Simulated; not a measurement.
Input (PBE0/STO-3G):

Input:
```yaml
crystal:
  periodic: [false, false, false]
  atoms:
    - {symbol: S, position_ang: [0.00640256, 0.00047292, 0.29069695]}
    - {symbol: O, position_ang: [-0.02787847, 1.30229518, -0.29234333]}
    - {symbol: O, position_ang: [0.01507336, -1.30324101, -0.28905056]}
basis:
  gaussian:
    orbitals: STO-3G
hamiltonian:
  xc: {name: PBE0}
total_charge: 1
magnetization: {spin_polarized: true, initial_magnetization: 1}
```

Output:

```
Functional definition: PBE0
integrals: 0.01 GiB planned
239 factors; integrals over basis functions are off by at most 1.6e-5 eV
mean field: 0.08 GiB planned
mean field evaluation 1: about -14721.6072 eV, gradient 3.8e1 eV
mean field evaluation 2: about -14717.8459 eV, gradient 4.2e1 eV
mean field evaluation 4: about -14731.4685 eV, gradient 2.4e-1 eV
mean field evaluation 8: about -14731.4893 eV, gradient 6.4e-2 eV
mean field evaluation 16: about -14731.2778 eV, gradient 1.4e0 eV
mean field -14731.48933165 eV, -541.3722475761 hartree, gradient 1.6e-5 eV, S^2 0.756713; 3 other end points of the search recorded, 0 dependent functions left out
reference -14731.48933648 eV, -541.3722477537 hartree; 16, 15 occupied and 3, 4 virtual orbitals, 239 factors
Total energy: -14731.48933648 eV, -541.3722477537 hartree
```
